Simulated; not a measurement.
Born–Oppenheimer molecular dynamics of BFH₂ (4 atoms, charge 0, multiplicity 1). It starts at the highest image of a converged band. Of that band: Neighbouring images differ by up to 2.1 eV, so the band resolves the path poorly. A vibrational analysis at the climbing image gives one clearly imaginary mode, 514i cm⁻¹: a first-order saddle point.

Method: RKS B3LYP-D4/def2-mTZVP.

- ensemble: NVE (velocity Verlet)
- time step: 0.5 fs
- steps asked: 200
- starting velocities drawn for: 300 K
- seed: 7244

First frame:

```xyz
4
Properties=species:S:1:pos:R:3
B 0.090 -0.001 -0.565
F 0.931 0.000 1.318
H 1.308 0.000 0.337
H -1.093 0.000 -0.376
```

Problem. How far do the bonds stretch over the last three quarters of this one trajectory? (Pairs bonded in most of those frames.)

Solution. 
| bond | mean (Å) | spread (Å) | shortest | longest |
| --- | --- | --- | --- | --- |
| B1–H4 | 1.220 | 0.044 | 1.15 | 1.29 |
| F2–H3 | 0.960 | 0.011 | 0.94 | 0.99 |

Mean temperature of the second half: 780 K. The conserved energy stayed within 0.18 meV per atom of its start (net change 0.026 meV per atom), so the integration is sound. The kinetic energy rose, since the run started high on the potential surface and went downhill. It ends in pieces (BH + FH), so much of that is their flight and rotation, not heat. A run of 0.1 ps of so small a system gives no equilibrium averages. The orbitals stay closed-shell, which can raise the energy where a bond breaks towards radicals; this wasn't checked here.

Time of the run: 100 s on 1 thread of Arm Neoverse V2, on a shared host, peak memory 0.081 GiB.
